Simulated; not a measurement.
System: rock-salt SrS. Method: PBEsol (PAW).

Total energies, extrapolated to zero smearing (they compare only within this program, potentials and cutoff; free atoms with spin allowed, lowest state found):

| system | energy (eV/atom) |
|---|---|
| rock-salt SrS, relaxed | -2190.7528 |
| free Sr atom | -3490.4012 |
| free S atom | -881.5136 |

Problem. Work out the cohesive energy per atom.

Solution. E_coh = [1 × (-3490.4012) + 1 × (-881.5136)]/2 − (-2190.7528) = 4.80 eV/atom. The reference value is 4.75 ± 0.03 eV/atom (worked out here from tabulated enthalpies at 298 K, copied from a table, unchecked, brought to a static lattice with a Debye model, atoms in their spin–orbit ground levels; inputs from the CRC Handbook), a difference of +0.05 eV/atom.

The PAW data were made under PBE.
